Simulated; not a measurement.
in.yaml

```yaml
crystal:
  periodic: [false, false, false]
  atoms:
    - {symbol: W, position_ang: [0.000000, 0.000000, 0.000000]}
    - {symbol: H, position_ang: [0.000000, 0.000000, 1.684351]}
basis:
  gaussian: {orbitals: def2-SVP}
magnetization: {spin_polarized: false, initial_magnetization: 3}
correlation: {method: ccsd_t, frozen_orbitals: {W: 9}}
scf: {omitted_lower_state_checks: [cluster_reference]}
```

```sh
$ dft run in.yaml --threads 1 --pin off --events-out ev --progress --plain --max-ram 2393MiB
```

**Question.** One thing in this input was set wrong on purpose, beside settings that are merely unusual. What is the gravest fault, and what does the program do?

**Answer.** Wrong frozen-orbital counts. How the run ends: refused.
```
these checks for a lower state are left out or cut short: cluster_reference
Error: "frozen_orbitals" has no count for H
```

Timing: the CCSD(T)/def2-SVP run behind this (2 atoms in its input) lasted 0.03 s of wall time on one thread of Arm Neoverse V1. The host was shared with other jobs. The program was a development build.
